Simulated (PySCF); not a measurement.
Gas-phase reaction: Al + 2 CHCl + 2 C4H8 (1-butene) ⇌ Al(CH3)Cl2 + 3 C3H5 (allyl)

Energies from PySCF, thermal terms from the rigid-rotor harmonic-oscillator model, ideal gas at 1 bar. † marks an energy on the PBE0/def2-TZVP geometry and frequencies; other levels use their own. 6-31G* has spherical d functions here. Open shells (unrestricted): Al (multiplicity 2), C3H5 (allyl) (multiplicity 2); the rest are closed-shell singlets. Spin-orbit splitting is ignored; it lowers the true energy and changes the entropy of Al. Al(CH3)Cl2: computed as isolated molecules; such fragments, hydroxides, amides, oligomers or adducts are transient or little studied in the gas. Warning, spin contamination: C3H5 (allyl) (HF/6-31G*, HF/def2-TZVP†).

```
level               ΔH°(298 K), kJ
------------------  --------------
HF/6-31G*                    -1039
HF/def2-TZVP†                  [?]
M06-2X/def2-TZVP†             -906
PBE/def2-SVP                   [?]
PBE0/def2-QZVP†                [?]
ωB97X-V/def2-TZVP†            -912
```

Q: Complete the blanks.

A: 
- HF/def2-TZVP†, ΔH°(298 K), kJ: -1025
- PBE/def2-SVP, ΔH°(298 K), kJ: -935
- PBE0/def2-QZVP†, ΔH°(298 K), kJ: -943
